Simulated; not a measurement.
in.yaml

```yaml
crystal:
  periodic: [false, false, false]
  atoms:
    - {symbol: O, position_ang: [-0.174462, -0.049094, 0.000000]}
    - {symbol: H, position_ang: [-0.423772, 0.877481, 0.000000]}
    - {symbol: H, position_ang: [1.190538, -0.049094, 0.000000]}
    - {symbol: H, position_ang: [2.002538, -0.049094, 0.000000]}
basis:
  gaussian: {orbitals: "6-31G*"}
magnetization: {spin_polarized: true, initial_magnetization: 1}
correlation: {method: ccsdt_q_b, electrons: valence}
scf: {lower_state_search: full}
output: {forces: true}
```

```sh
$ dft run in.yaml --threads 1 --pin off --events-out ev --progress --plain --max-ram 2393MiB
```

Output:

```
343 factors; integrals over basis functions are off by at most 1.2e-7 eV
mean field evaluation 1: about -2078.8013 eV, gradient 1.8e1 eV
mean field evaluation 2: about -2078.8017 eV, gradient 1.8e1 eV
mean field evaluation 4: about -2080.8291 eV, gradient 3.0e0 eV
mean field evaluation 8: about -2081.0224 eV, gradient 1.2e-1 eV
mean field evaluation 16: about -2080.8291 eV, gradient 3.0e0 eV
mean field evaluation 32: about -2080.5005 eV, gradient 7.9e-1 eV
mean field evaluation 64: about -2075.4788 eV, gradient 8.9e0 eV
mean field evaluation 96: about -2065.2896 eV, gradient 2.4e1 eV
mean field evaluation 128: about -2080.4667 eV, gradient 2.1e-1 eV
mean field evaluation 160: about -2079.8152 eV, gradient 5.1e0 eV
mean field -2081.02281633 eV, -76.4761779323 hartree, gradient 2.6e-6 eV, S^2 0.777116; 9 other end points of the search recorded, 0 dependent functions left out
determinant -2081.02281633 eV, -76.4761779323 hartree, with singles and doubles -2086.20300220 eV, -76.6665462515 hartree
determinant -2080.46693696 eV, -76.4557497422 hartree, with singles and doubles -2085.34228839 eV, -76.6349156027 hartree
1 core orbitals not correlated: weight in the atoms' cores, before any rotation towards them, 1.000 or more for the frozen orbitals, at most 0.000 for the correlated occupied ones
reference -2081.02281633 eV, -76.4761779323 hartree; 5, 4 occupied and 15, 16 virtual orbitals, 343 factors
second order -4.57360820 eV of doubles, -0.00000000 eV of singles
cycle   1  -4.92222542 eV  change   -3.5e-1 eV  update   5.8e-2
cycle   2  -5.16195136 eV  change   -2.4e-1 eV  update   2.5e-2
cycle   3  -5.24021222 eV  change   -7.8e-2 eV  update   1.6e-2
cycle   4  -5.24459465 eV  change   -4.4e-3 eV  update   8.2e-3
cycle   5  -5.24821683 eV  change   -3.6e-3 eV  update   3.8e-3
cycle   6  -5.25113291 eV  change   -2.9e-3 eV  update   1.8e-3
cycle   7  -5.25036927 eV  change    7.6e-4 eV  update   6.7e-4
cycle   8  -5.25055115 eV  change   -1.8e-4 eV  update   4.0e-4
cycle   9  -5.25052035 eV  change    3.1e-5 eV  update   2.1e-4
cycle  10  -5.25045461 eV  change    6.6e-5 eV  update   7.9e-5
cycle  11  -5.25048498 eV  change   -3.0e-5 eV  update   3.2e-5
cycle  12  -5.25049045 eV  change   -5.5e-6 eV  update   1.3e-5
cycle  13  -5.25049649 eV  change   -6.0e-6 eV  update   4.7e-6
cycle  14  -5.25049642 eV  change    7.3e-8 eV  update   2.0e-6
cycle  15  -5.25049479 eV  change    1.6e-6 eV  update   9.4e-7
cycle  16  -5.25049378 eV  change    1.0e-6 eV  update   4.1e-7
cycle  17  -5.25049364 eV  change    1.4e-7 eV  update   1.9e-7
perturbative correction -0.01027955 eV, -0.0003777664 hartree
the calculation of the forces begins
Total energy: -2086.28358952 eV, -76.6695077810 hartree
Atom 0 at    -0.174462    -0.049094     0.000000 Å, force    -0.714209    -1.450973    -0.000000 eV/Å
Atom 1 at    -0.423772     0.877481     0.000000 Å, force    -0.030408     1.311070    -0.000000 eV/Å
Atom 2 at     1.190538    -0.049094     0.000000 Å, force     0.628792     0.007243     0.000000 eV/Å
Atom 3 at     2.002538    -0.049094     0.000000 Å, force     0.115826     0.132660     0.000000 eV/Å
Dipole moment:     0.004377     0.353157     0.000000 e Å
```

Forces (eV/Å):
```
O   -0.714 -1.451  0.000
H   -0.030  1.311  0.000
H    0.629  0.007  0.000
H    0.116  0.133  0.000
```

Ran on 1 thread of Arm Neoverse V1, shared host: 15 s wall, 0.22 GiB peak host memory.
